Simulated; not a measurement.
`C#CCCC` + H₂ → `C#CCC` + CH₄ at 700 K and 1 bar (hydrogenolysis of a C–C bond).

Calculated with an electronic-structure code (gas phase, PBE0-D4/def2-TZVP geometries, no zero-point term in ΔE). CCSD(T)/CBS adds triple-zeta CCSD(T) − MP2 to the extrapolated MP2 energy (def2 sets, frozen cores). This one scheme is used for every species. One conformer a species, not always the lowest.

```csv
species,CCSD(T)/CBS energy (Eh),H − E (kJ/mol),S (J/(mol·K))
`C#CCCC`,-195.01798,374.8,438.9
H₂,-1.17544,46.8,155.3
`C#CCC`,-155.75665,283.5,380.7
CH₄,-40.46206,145.9,224.0
```

H − E and S are ideal-gas, rigid-rotor, harmonic terms from PBE0-D4/def2-TZVP, for one conformer and one mirror image of each species. For small species the MP2-based limit differs from directly extrapolated CCSD(T) by up to some mEh (0.8 for H₂); such offsets cancel only in part. 1 Eh = 2625.50 kJ/mol, R = 8.31446 J/(mol·K).

Q: By hand: ΔE, ΔH, ΔS and ΔG.

A: ΔE = (-155.75665) + (-40.46206) − (-195.01798) − (-1.17544) = -0.02529 Eh = -66.4 kJ/mol. Δ(H − E) = 283.5 + 145.9 − 374.8 − 46.8 = 7.8, so ΔH = -58.6 kJ/mol. ΔS = 380.7 + 224.0 − 438.9 − 155.3 = 10.5 J/(mol·K). ΔG = -58.6 − 700 × (10.5)/1000 = -66.0 kJ/mol.

Q: By hand: the equilibrium constant, and the temperature at which ΔG would vanish if ΔH and ΔS stayed fixed.

A: log₁₀ K = −ΔG/(RT ln 10) = 4.9. ΔH and −TΔS have one sign here, so there is no such temperature.

The number of gas molecules stays the same, so ΔS is small and ΔH decides. A doubt of 5 kJ/mol in ΔE shifts log₁₀ K by 0.4 here. Other conformers and mirror images would add mixing entropy, several J/(mol·K) or more a flexible species. These are equilibria of isolated gas molecules and say nothing of rates. Largest T1 diagnostic: 0.011 (customary marks: 0.02 for closed shells, 0.045 for open ones).

ΔS is within the doubt of such terms, so its sign, and with it that verdict, could turn.

Wall-clock times of runs on species here (2 to 13 atoms): PBE0-D4/def2-TZVP relaxation (4 runs), 0.15 to 19 s each; PBE0-D4/def2-TZVP vibrational analysis (4 runs), 0.15 s to 2.6 min each. They ran on 2 to 4 threads of Arm Neoverse V1 (where recorded). Some hosts were shared, and the program was a development build.
